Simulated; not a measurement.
A made-up structure of C$_{3}$H$_{6}$N (charge +1), closed shell:

C1  (-1.691, 1.084, 0.185)
N2  (1.138, -1.036, 0.174)
C3  (0.504, 0.121, -0.488)
C4  (-0.597, 0.605, -0.151)
H5  (-2.608, 0.709, -0.268)
H6  (-1.727, 1.878, 0.930)
H7  (1.003, 0.607, -1.329)
H8  (1.296, -1.760, -0.527)
H9  (2.059, -0.750, 0.505)
H10  (0.580, -1.402, 0.945)
(Å)

It is relaxed with PBE-D4/def2-SVP and then PBE0-D4/def2-TZVP. Atoms count as bonded within 1.22 times the sum of their covalent radii (H–H: 0.88 Å). The end point is not checked to be a true minimum.

Q: Does its bonding change? (Judge from chemistry; the calculation decides.)

A: By the calculation: No: no bond forms or breaks.

Where it ends: The first stage lowers the energy by 0.52 eV in 9 steps. It ends as C₃H₆N ([CH2][C][CH][NH3]), total charge +1:
```xyz
10
angstrom
C -1.7420 1.0899 0.2175
N 1.1584 -1.0140 0.1378
C 0.5476 0.1474 -0.5468
C -0.5998 0.6043 -0.1487
H -2.6689 0.7257 -0.2161
H -1.8011 1.8781 0.9627
H 1.1407 0.5370 -1.3639
H 1.2993 -1.7994 -0.5049
H 2.0700 -0.7773 0.5412
H 0.5532 -1.3352 0.8975
```

Labels in which every atom is bracketed show which atoms are joined, not bond orders.

For scale, one of the runs: PBE0-D4/def2-TZVP relaxation, 160 basis functions, launched by `dft run in.yaml --threads 2 --pin off --events-out ev --progress --plain --max-ram 4352MiB`. The run took about 20 s on 2 CPU threads of an Intel Xeon Platinum 8488C (shared host).
